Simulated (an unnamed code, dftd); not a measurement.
System: C3H2N, charge 0, doublet. C3H2N (SMILES N#CC=[CH], doublet).
B3LYP-D3(BJ)/def2-TZVP minimum from the unnamed code:
```
C
C 1 1.3111
H 2 1.0776 1 137.23
H 1 1.0922 2 120.62 3 0.00
C 1 1.4275 4 115.57 2 180.00
N 5 1.1518 4 150.57 1 -180.00
```
Charge 0, spin multiplicity 2.

Quantity: enthalpy of formation at 298 K (by atomisation, with harmonic B3LYP-D3(BJ) thermal terms and the atoms' measured values of the G2/97 table; no spin-orbit terms), in kJ/mol. UHF or UKS for unpaired electrons; spin-orbit terms are left out. Cores are frozen in correlated methods. Rows without X2C or -DK are non-relativistic. CBS(X,Y): correlation extrapolated as X^-3, Hartree-Fock from the larger set. A bracket is a step between two methods taken in the basis named. Functionals run without relativity, which enters their misses. '+ core + X2C': CCSD(T) terms for core correlation (cc-pwCVTZ) and scalar relativity (cc-pVTZ-DK). For partners of very few electrons the exact lower level stands in for a higher one. The UHF reference of C3H2N ([CH]=CC#N, doublet) is spin-contaminated (<S^2> up to 0.38 over the pure value in the sets run).

```json
[
 {"level": "HF/cc-pVQZ", "program": "unnamed code", "enthalpy of formation at 298 K (kJ/mol)": "1268.1", "difference against the last row": "825.8"},
 {"level": "r2SCANh-D4/def2-TZVPD", "program": "unnamed code + dftd4", "enthalpy of formation at 298 K (kJ/mol)": "459.5", "difference against the last row": "17.2"},
 {"level": "MP2/cc-pVDZ", "program": "unnamed code", "enthalpy of formation at 298 K (kJ/mol)": "655.8", "difference against the last row": "213.5"},
 {"level": "MP2/cc-pVTZ", "program": "unnamed code", "enthalpy of formation at 298 K (kJ/mol)": "506.9", "difference against the last row": "64.6"},
 {"level": "CCSDT(Q)/cc-pVDZ", "program": "unnamed code", "enthalpy of formation at 298 K (kJ/mol)": "687.9", "difference against the last row": "245.6"},
 {"level": "CCSD(T)/CBS(cc-pVTZ,cc-pVQZ) + [CCSDT(Q) - CCSD(T)]/cc-pVDZ + core + X2C", "program": "unnamed code", "enthalpy of formation at 298 K (kJ/mol)": "442.3", "difference against the last row": "0.0"}
]
```
